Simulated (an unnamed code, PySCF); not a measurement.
Species: CH3N, net charge 0, singlet state. 
Coordinates optimised at B3LYP-D3(BJ)/def2-TZVP (unnamed code):
```xyz
5

C     -0.5561     0.1803     0.0310
N      0.6007    -0.3213    -0.0448
H     -1.4210    -0.4825    -0.0049
H     -0.7700     1.2493     0.1322
H      1.3223     0.4006     0.0002
```


Wanted: enthalpy of formation at 298 K (from the atomisation energy, B3LYP-D3(BJ)/def2-TZVP harmonic zero-point and thermal terms from PySCF, and the atoms' enthalpies of formation in the G2/97 table; no spin-orbit terms, and no core term in the frozen-core levels), in kcal/mol. Valence correlation only, unless marked. Open shells are spin-unrestricted. Spin-orbit coupling is left out. Non-relativistic. The coupled-cluster limit lacks core correlation, which all-electron functionals hold. Basis-set limits of correlation are two-point, X^-3; Hartree-Fock from the larger set.

Measured: 21.2 kcal/mol (Active Thermochemical Tables 1.112 (ions: stationary electron), as tabulated in the package chemicals); it holds spin-orbit and relativistic effects, which these rows lack, and core correlation, which the frozen-core levels lack.

```csv
level,program,enthalpy of formation at 298 K (kcal/mol),error against measurement
HF/cc-pVTZ,unnamed code,161.8,140.6
HF-D4/def2-TZVPD,PySCF + dftd4,157.9,136.7
TPSSh-D3(BJ)/def2-TZVPD,PySCF + dftd3,19.9,-1.3
r2SCAN0/def2-TZVPD,unnamed code,34.6,13.4
HSE06-D4/def2-TZVPD,unnamed code + dftd4,21.0,-0.2
MP2/cc-pVDZ,unnamed code,57.5,36.3
SCS-MP2/cc-pVDZ,unnamed code,57.1,35.9
CCSD/STO-3G,unnamed code,61.3,40.1
CCSD/def2-TZVPP,unnamed code,42.0,20.8
"CCSD(T)/CBS(def2-TZVPPD,def2-QZVPPD)",unnamed code,22.7,1.5
```

Nearest to the measured value here: HSE06-D4/def2-TZVPD; farthest: HF/cc-pVTZ.
